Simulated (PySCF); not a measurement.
## Partners of fluoride

Gas-phase complexes of fluoride (charge -1), each in one structure from a short search with a few starts, optimised by PBE0-D3(BJ)/def2-TZVPD; other ways of binding may lie lower. Energies in kcal/mol, wB97M-D3(BJ)/def2-TZVPD, counterpoise-corrected (PySCF): interaction is complex less parts frozen as they stand in it, binding adds what it costs to deform them. Contacts are written partner···fluoride; electrostatic, Pauli and orbital are terms of the uncorrected same energy, whose rest is dispersion or correlation.

1 other partner is left out, for which the search missed the form known or expected to bind best.

Frequency runs check only 3 of the 7 structures; these show no clear imaginary mode.

**Question.** Order these partners of fluoride by binding energy, strongest first: ammonia, phosphorus trifluoride, sulfur trioxide, gallane, acetylene, fluoroform, acetonitrile.

**Answer.** sulfur trioxide (-88.0), gallane (-66.8), phosphorus trifluoride (-46.4), fluoroform (-26.3), acetonitrile (-23.1), acetylene (-22.6), ammonia (-15.4).
| partner | contact | distance (Å) | binding | interaction | electrostatic | Pauli | orbital |
| --- | --- | --- | --- | --- | --- | --- | --- |
| sulfur trioxide | S···F | 1.63 | -88.0 | -107.7 | -219.9 | 306.0 | -193.1 |
| gallane | Ga···F | 1.85 | -66.8 | -80.7 | -125.9 | 104.9 | -59.4 |
| phosphorus trifluoride | P···F | 1.75 | -46.4 | -61.9 | -174.8 | 245.1 | -131.7 |
| fluoroform | H···F | 1.47 | -26.3 | -30.7 | -48.1 | 48.0 | -30.1 |
| acetonitrile | H···F | 1.33 | -23.1 | -30.8 | -53.9 | 73.9 | -50.2 |
| acetylene | H···F | 1.17 | -22.6 | -45.2 | -63.7 | 100.5 | -81.7 |
| ammonia | H···F | 1.57 | -15.4 | -17.0 | -28.2 | 31.6 | -20.0 |

Cost: 10 timed runs behind this (inputs of 5 to 7 atoms) took 11 s to 3.2 min of wall time each (median 69 s), on one thread of Arm Neoverse N1 or Intel Xeon Platinum 8488C. The hosts were shared with other jobs, which can slow a run.
